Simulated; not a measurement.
# Y: response to strain

Aim: deform Y (xy engineering shear strain of +4 %) and compute stress, forces and field gradients with LAPW, PAW and all-electron datasets made for the crystal.

Program: an electronic-structure code. Level of theory: DFT PBE, scalar-relativistic. These are calculated values, not measurements.

1 further run of the same task is left out (set aside as unsound or not needed).

### 1 Starting point

It takes space group Im-3m (No. 229, cubic). The conventional cell has a = 4.043 Å, b = 4.043 Å, c = 4.043 Å, α = 90.00°, β = 90.00°, γ = 90.00°. Around Y (site symmetry m-3m) lie 8 Y at 3.50 Å.

Coordinates:

```cif
data_structure
_symmetry_space_group_name_H-M 'P 1'
_symmetry_Int_Tables_number 1
_cell_length_a 3.5012
_cell_length_b 3.5012
_cell_length_c 3.5012
_cell_angle_alpha 109.471
_cell_angle_beta 109.471
_cell_angle_gamma 109.471
_cell_volume 33.04
loop_
_atom_site_label
_atom_site_type_symbol
_atom_site_fract_x
_atom_site_fract_y
_atom_site_fract_z
_atom_site_occupancy
Y1 Y 0.00000 0.00000 0.00000 1
```

### 2 The deformed structure

Space group Im-3m before, Fmmm after.

### 3 Full-potential LAPW

input.yaml

```yaml
crystal:
  lattice:
    - [-1.980971096, 1.980971096, 2.0213990775]
    - [1.980971096, -1.980971096, 2.0213990775]
    - [2.0618270591, 2.0618270591, -2.0213990775]
  atoms:
    - { symbol: "Y", position: [0.0, 0.0, 0.0] }
kpoints:
  mp_grid: { grid: [13, 13, 13] }
scf:
  occupations: { method: fermi_dirac, width: 0.05 }
hamiltonian:
  xc: pbe
  pseudopotentials: { kind: all_electron, lapw: { basis_error: 0.0005 } }
output:
  forces: true
  stress: true
  eigenvalues: true
```

What it wrote, cut to the lines that bear on the results:

```text
LAPW: plane waves up to 6.304 Å⁻¹, error target 5.0e-4 eV per atom; small_component_spin mean_spin; Y in spheres of 1.727 Å, 21 of its electrons in bands, Dirac shells []
[...]
Pseudopotentials: kind: all_electron
Pseudopotential: Y, LAPW, valence charge 21, Koelling and Harmon's equation, gaussian nucleus
Functional definition: PBE
[...]
Crystal: 1 atoms, lattice volume = 33.025 Å³
Basis set: ecut = 151.3950576372061 eV, 141 PW (Γ), exchange–correlation at level 2
Bands: 15, of which v1, the nominal top of the filled ones, is band 11 counted from 1 (10 counted from 0)
Symmetry: 8 space group operations
Space group: Fmmm (ITA 69), of the structure as read, at distance tolerance 3.2e-5 Å
k-points: 343 of 2197
[...]
SCF iter   1: F=—  HF=-92119.223964 eV  |F-HF|=—  |Δ(HF+E_count)|=         —  Δρ=1.13e-2  dr2=5.21e-2  ethr=2.46e-4  ⟨swp⟩=2.9  Hψ=32963  notcnv=0
[...]
the basis was enlarged: its passes take 154.3 KiB over the memory plan, 1 of 1 planned eigensolver slots
[...]
SCF iter   7: F=-92119.199448 eV  HF=-92119.199448 eV  |F-HF|=1.73e-8  |Δ(HF+E_count)|=   1.07e-6  Δρ=1.32e-5  dr2=4.18e-8  ethr=3.51e-8  ⟨swp⟩=2.0  Hψ=15153  notcnv=0
[...]
SCF converged after 7 iterations
Free energy (F): -92119.199448 eV
[...]
E sigma→0 (E₀):  -92119.188364 eV
Entropy (-TS):   -0.022167 eV (-22.167 meV/atom)
Fermi energy:    10.863382 eV
[...]
--- Forces (eV/Å), atoms counted from 1 ---
  atom   1  Y      0.00000000     0.00000000     0.00000000
[...]
--- Stress (GPa, compression-positive) ---
       -0.035207      -0.891406       0.000000
       -0.891406      -0.035207      -0.000000
        0.000000      -0.000000      -0.005240
  P = ⅓ Tr σ = -0.0252 GPa (-0.252 kbar)
--- Band table (eV; the first three rows and the last of 343) ---
  k-point 0: bands = ["-135.0042", "-135.0014", "-134.9953", "-134.9937", "-134.9919", "-31.9852", "-11.7042", "-11.6955", "-11.6876", "6.0925", "12.3042", "12.4844", "12.7250", "14.4242", "14.4539"]
[...]
```

It took 20 s on 1 thread, shared host.

In short: pressure -0.03 GPa; no gap.

### 4 Frozen-core PAW

Edit input.yaml of step 3 so:

```diff
@@ -13,3 +13,3 @@
   xc: pbe
-  pseudopotentials: { kind: all_electron, lapw: { basis_error: 0.0005 } }
+  pseudopotentials: { kind: paw }
 output:
@@ -18 +18,2 @@
   eigenvalues: true
+  efg: { contact_densities: true }
```

What it wrote, cut to the lines that bear on the results:

```text
Y: output.efg is read without spin–orbit coupling, which moves field gradients at and beside such atoms by some per cent and up to a factor of two; PAW files take it under magnetization.noncollinear and magnetization.spin_orbit
[...]
Pseudopotentials: kind: paw
Pseudopotential: Y, paw, valence charge 11, recommended cutoff 420 eV (normal)
[... 1 set-up line as earlier in the session ...]
[...]
Crystal: 1 atoms, lattice volume = 33.025 Å³
Basis set: ecut = 420 eV, 643 PW (Γ), exchange–correlation on 48×48×48 points (8 copies of the dense FFT grid, shifted against one another)
Bands: 10, of which v1, the nominal top of the filled ones, is band 6 counted from 1 (5 counted from 0)
[... 2 set-up lines as earlier in the session ...]
k-points: 343 of 2197
[...]
SCF converged after 6 iterations
Free energy (F): -3848.550819 eV
[...]
E sigma→0 (E₀):  -3848.539735 eV
Entropy (-TS):   -0.022167 eV (-22.167 meV/atom)
Fermi energy:    9.411903 eV
[...]
--- Forces (eV/Å), atoms counted from 1 ---
  atom   1  Y      0.00000000     0.00000000    -0.00000000
[...]
--- Stress (GPa, compression-positive) ---
       -0.035312      -0.891489       0.000000
       -0.891489      -0.035312       0.000000
        0.000000       0.000000      -0.005345
  P = ⅓ Tr σ = -0.0253 GPa (-0.253 kbar)
--- PAW observables at the nuclei: V_zz in 10²¹ V/m², potentials from the cell's mean, atoms counted from 1 ---
  atom   1  Y  V_zz =    -2.317002   η = 0.9449   by run symmetry: allowed
            electrostatic potential = -5714.239962 V   contact ρ = 443909.712631 e/Å³
--- Band table (eV; the first three rows and the last of 343) ---
  k-point 0: bands = ["-33.4360", "-13.1553", "-13.1466", "-13.1387", "4.6410", "10.8527", "11.0330", "11.2736", "12.9727", "13.0025"]
[...]
```

It took 6.5 s on 1 thread, shared host.

Read from it: pressure -0.03 GPa; no gap; Vzz Y -2.32 (η = 0.94) (10²¹ V/m²).

### 5 All-electron PAW on datasets made for the crystal

Edit input.yaml of step 4 so:

```diff
@@ -13,3 +13,3 @@
   xc: pbe
-  pseudopotentials: { kind: paw }
+  pseudopotentials: { kind: all_electron, datasets: crystal }
 output:
```

What it wrote, cut to the lines that bear on the results:

```text
[...]
band count auto-derived: 11 (N_el = 11.0; filled up to band 6; 10 by the electrons, moments and atoms)
Y: output.efg is read without spin–orbit coupling, which moves field gradients at and beside such atoms by some per cent and up to a factor of two; PAW files take it under magnetization.noncollinear and magnetization.spin_orbit
[...]
[... 1 set-up line as earlier in the session ...]
Pseudopotential: Y, paw, valence charge 11, recommended cutoff 200 eV (normal), Koelling and Harmon's equation, gaussian nucleus
[... 1 set-up line as earlier in the session ...]
[...]
Crystal: 1 atoms, lattice volume = 33.025 Å³
Basis set: ecut = 200 eV, 213 PW (Γ), exchange–correlation on 32×32×36 points (8 copies of the dense FFT grid, shifted against one another)
Bands: 11, of which v1, the nominal top of the filled ones, is band 6 counted from 1 (5 counted from 0)
[... 1 set-up line as earlier in the session ...]
[...]
In the spheres:  the bands' charges fall short by 5.1e-7 e at most (sound up to 1e-3)
Fermi energy:    10.863267 eV
[...]
  The terms above E_closure are by the made datasets' own strengths, without shells solved beside the bands.
--- Forces (eV/Å), atoms counted from 1 ---
  atom   1  Y      0.00000000     0.00000000    -0.00000000
[...]
--- Stress (GPa, compression-positive) ---
       -0.036580      -0.891358       0.000000
       -0.891358      -0.036580      -0.000000
        0.000000      -0.000000      -0.006654
  P = ⅓ Tr σ = -0.0266 GPa (-0.266 kbar)
--- PAW observables at the nuclei: V_zz in 10²¹ V/m², potentials from the cell's mean, atoms counted from 1 ---
  atom   1  Y  V_zz =    -2.280748   η = 0.9446   by run symmetry: allowed
            electrostatic potential = -5714.209316 V   contact ρ = 443978.695758 e/Å³
--- Band table (eV; the first three rows and the last of 343) ---
  k-point 0: bands = ["-31.9850", "-11.7041", "-11.6953", "-11.6872", "6.0923", "12.3042", "12.4844", "12.7250", "14.4242"]
[...]
```

Wall time 15 s (1 thread, shared host).

This run gives: pressure -0.03 GPa; no gap; Vzz Y -2.28 (η = 0.94) (10²¹ V/m²).

### 6 Side by side

Stress (GPa, compression positive):

```csv
method,xx,yy,zz,yz,xz,xy
LAPW,-0.04,-0.04,-0.01,0.00,0.00,-0.89
PAW,-0.04,-0.04,-0.01,0.00,0.00,-0.89
crystal datasets,-0.04,-0.04,-0.01,0.00,0.00,-0.89
```

| method | pressure (GPa) | Vzz Y (10²¹ V/m²) | SCF cycles, all passes | time |
| --- | --- | --- | --- | --- |
| LAPW | -0.03 | – | 7 | 20 s |
| PAW | -0.03 | -2.32 | 6 | 6.5 s |
| crystal datasets | -0.03 | -2.28 | 7 | 15 s |

### 7 Summary of results

| quantity | value |
| --- | --- |
| pressure | LAPW -0.03, PAW -0.03, crystal datasets -0.03 GPa |
| largest shear or deviatoric stress (LAPW) | 0.89 GPa |

**Reading.** The largest part of the stress beyond the pressure is 0.89 GPa in size, in the xy component. No run of the undeformed cell stands beside it, so the pressure holds what the given cell had before the change. PAW: stress within 0.01 GPa of LAPW. Crystal datasets: stress within 0.01 GPa of LAPW.
